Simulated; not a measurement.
Nudged elastic band run: C2H4ClN

Input file:

```yaml
crystal:
  periodic: [false, false, false]
  atoms:
    - { symbol: C, position_ang: [0.026453, 1.059794, 0.248356] }
    - { symbol: "N", position_ang: [0.356076, -0.310575, 0.548761] }
    - { symbol: C, position_ang: [0.016957, -1.201778, -0.253129] }
    - { symbol: Cl, position_ang: [0.371604, -2.879411, 0.026965] }
    - { symbol: H, position_ang: [-0.518164, 1.19532, -0.705464] }
    - { symbol: H, position_ang: [-0.584684, 1.472731, 1.065329] }
    - { symbol: H, position_ang: [0.951185, 1.655754, 0.214451] }
    - { symbol: H, position_ang: [-0.527227, -1.048935, -1.201069] }
basis:
  gaussian: { orbitals: def2-SVP }
hamiltonian:
  xc: cam_b3lyp
neb:
  order_check: false
  images: 5
  f_tol: 0.03
  max_iterations: 60
  initial_path: linear
  final_atoms:
    - { symbol: C, position_ang: [-0.06293562, 1.02415684, 0.07980059] }
    - { symbol: "N", position_ang: [0.11789303, -0.41597497, 0.09633694] }
    - { symbol: C, position_ang: [-0.32600057, -1.18151525, -0.86427947] }
    - { symbol: Cl, position_ang: [0.08693333, -2.85050943, -0.47920225] }
    - { symbol: H, position_ang: [-0.60290568, 1.28636296, -0.83705659] }
    - { symbol: H, position_ang: [-0.64587683, 1.35080893, 0.95393766] }
    - { symbol: H, position_ang: [0.91081175, 1.53633562, 0.09027568] }
    - { symbol: H, position_ang: [0.61428058, -0.8067647, 0.90438745] }
```

Run as:

```bash
$ dft run input.yaml --threads 2 --pin off --max-ram 3072MiB --backend cpu --events-out ev --progress --plain --runs-dir out
```

Output, in part (warnings, iteration lines, the closing report on the highest movable image, with atoms numbered from 0):

```
NEB end point (image 0): max|allowed force component| = 5.915e-3 eV/Å (the criterion of neb.relax_end_points is 1.000e-2)
NEB end point (image 6): max|allowed force component| = 6.589e-3 eV/Å (the criterion of neb.relax_end_points is 1.000e-2)
NEB iter   1: max|band force component| = 5.615e0 eV/Å  barrier→ = 4.5290 eV  barrier← = 3.4091 eV  Δτ_max = 0.2000 Å  (203 SCF iters)
NEB iter   2: max|band force component| = 3.597e0 eV/Å  barrier→ = 3.8795 eV  barrier← = 2.7595 eV  Δτ_max = 0.2000 Å  (184 SCF iters)
NEB iter   3: max|band force component| = 1.116e1 eV/Å  barrier→ = 3.7737 eV  barrier← = 2.6538 eV  Δτ_max = 0.0993 Å  (186 SCF iters)
NEB iter   4: max|band force component| = 1.731e0 eV/Å  barrier→ = 3.5936 eV  barrier← = 2.4736 eV  Δτ_max = 0.1296 Å  (170 SCF iters)
NEB iter   5: max|band force component| = 8.653e-1 eV/Å  barrier→ = 3.5822 eV  barrier← = 2.4623 eV  Δτ_max = 0.1974 Å  (166 SCF iters)
NEB iter   6: max|band force component| = 7.164e-1 eV/Å  barrier→ = 3.3512 eV  barrier← = 2.2313 eV  Δτ_max = 0.1950 Å  (168 SCF iters)
NEB iter   7: max|band force component| = 1.918e0 eV/Å  barrier→ = 2.7606 eV  barrier← = 1.6406 eV  Δτ_max = 0.1014 Å  (172 SCF iters)
NEB iter   8: max|band force component| = 1.586e0 eV/Å  barrier→ = 2.4704 eV  barrier← = 1.3504 eV  Δτ_max = 0.1012 Å  (167 SCF iters)
NEB iter   9: max|band force component| = 4.101e0 eV/Å  barrier→ = 2.4453 eV  barrier← = 1.3254 eV  CI = image 2  Δτ_max = 0.1993 Å  (166 SCF iters)
NEB iter  10: max|band force component| = 3.921e0 eV/Å  barrier→ = 2.7376 eV  barrier← = 1.6176 eV  CI = image 2  Δτ_max = 0.1986 Å  (173 SCF iters)
NEB iter  11: max|band force component| = 2.788e0 eV/Å  barrier→ = 3.2542 eV  barrier← = 2.1343 eV  CI = image 2  Δτ_max = 0.1971 Å  (174 SCF iters)
NEB iter  12: max|band force component| = 1.715e0 eV/Å  barrier→ = 3.8906 eV  barrier← = 2.7706 eV  CI = image 2  Δτ_max = 0.1975 Å  (173 SCF iters)
NEB iter  13: max|band force component| = 6.491e-1 eV/Å  barrier→ = 3.7512 eV  barrier← = 2.6312 eV  CI = image 2  Δτ_max = 0.1149 Å  (164 SCF iters)
NEB iter  14: max|band force component| = 2.990e-1 eV/Å  barrier→ = 3.7253 eV  barrier← = 2.6053 eV  CI = image 2  Δτ_max = 0.0842 Å  (160 SCF iters)
NEB iter  15: max|band force component| = 2.183e-1 eV/Å  barrier→ = 3.7181 eV  barrier← = 2.5981 eV  CI = image 2  Δτ_max = 0.0566 Å  (162 SCF iters)
NEB iter  16: max|band force component| = 1.551e-1 eV/Å  barrier→ = 3.7151 eV  barrier← = 2.5952 eV  CI = image 2  Δτ_max = 0.0200 Å  (164 SCF iters)
NEB iter  17: max|band force component| = 7.824e-2 eV/Å  barrier→ = 3.7149 eV  barrier← = 2.5949 eV  CI = image 2  Δτ_max = 0.0037 Å  (140 SCF iters)
NEB iter  18: max|band force component| = 4.430e-2 eV/Å  barrier→ = 3.7148 eV  barrier← = 2.5949 eV  CI = image 2  Δτ_max = 0.0049 Å  (119 SCF iters)
NEB iter  19: max|band force component| = 1.192e-2 eV/Å  barrier→ = 3.7148 eV  barrier← = 2.5948 eV  CI = image 2  Δτ_max = 0.0000 Å  (263 SCF iters)
Total energy: -16139.15810889 eV, -593.1031209874 hartree
Atom 0 at    -0.075491     1.014234     0.176975 Å, force    -0.000881     0.001810     0.001166 eV/Å
Atom 1 at     0.448036    -0.346480     0.261621 Å, force     0.000305    -0.001068     0.000818 eV/Å
Atom 2 at    -0.363669    -1.293239    -0.197055 Å, force     0.001404    -0.002311     0.001861 eV/Å
Atom 3 at     0.295875    -2.900826     0.111969 Å, force    -0.001445     0.002217    -0.000556 eV/Å
Atom 4 at    -0.947723     1.099964    -0.492959 Å, force    -0.000196    -0.000098    -0.000302 eV/Å
Atom 5 at    -0.384971     1.290690     1.194864 Å, force    -0.000103    -0.000554    -0.000478 eV/Å
Atom 6 at     0.727023     1.702188    -0.121573 Å, force     0.000270    -0.000320    -0.000375 eV/Å
Atom 7 at     0.393120    -0.623631    -0.989641 Å, force     0.000646     0.000325    -0.002135 eV/Å
Dipole moment:     0.095845     0.604218    -0.086044 e Å
```

The run converged. Neighbouring images differ by up to 3.5 eV, so the band resolves the path poorly. The order of the stationary point at the top wasn't checked. The orbitals stay closed-shell, which can raise the energy where a bond breaks towards radicals; this wasn't checked here.

Final band (atoms are numbered from 1 in the order of the input):

```tsv
image	path coordinate (Å)	energy (eV)	C3–H8 (Å)	N2–H8 (Å)
0	0.00	0.00	1.10	2.09
1	0.86	0.25	1.09	2.01
2	1.72	3.71	1.28	1.28
3	2.35	1.99	1.84	1.02
4	2.97	1.18	2.04	1.03
5	3.60	1.16	2.04	1.03
6	4.23	1.12	2.04	1.03
```

Run time: 64 s on 2 threads of AMD EPYC 9R45 (Zen 5) (shared host), peak memory 0.19 GiB.
